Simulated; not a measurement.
Results of r²SCAN (PAW) for 1T (CdI2-type) PdTe2.

Run with plane-wave cutoff 560 eV, 18×18×12 k mesh (along the axes of the cell as run), Fermi–Dirac smearing 0.05 eV, scalar-relativistic PAW data made under PBE.

Energies at three volumes about the minimum:

| V (Å³/atom) | E − E_lowest (meV/atom) |
|---|---|
| 24.553 | 1.64 |
| 25.054 | 0.00 |
| 25.555 | 1.37 |

Problem. Fit a parabola by hand: where is the minimum, and what is the bulk modulus?

Solution. Slopes: (0.00 − 1.64)/(25.054 − 24.553) = -3.273 and (1.37 − 0.00)/(25.555 − 25.054) = 2.735 meV/Å³. Curvature E″ = 2 × (2.735 − (-3.273))/(25.555 − 24.553) = 11.992 meV/Å⁶. From the middle of the first interval, the slope vanishes at V0 = 24.8035 − (-3.273)/11.992 = 25.076 Å³/atom. B = V0 E″ = 25.076 × 11.992 meV/Å³ × 0.1602 GPa per meV/Å³ = 48.2 GPa. The full Birch–Murnaghan fit to all volumes gives V0 = 25.056 Å³/atom and B0 = 47.4 GPa.

Shape and atoms are relaxed at each volume.

Note: the cell comes from a level without a dispersion term, which matters for the spacing of layers, chains or molecules; the bulk modulus comes from volumes at which shape and atoms were relaxed.

The program is a code for electronic structure.
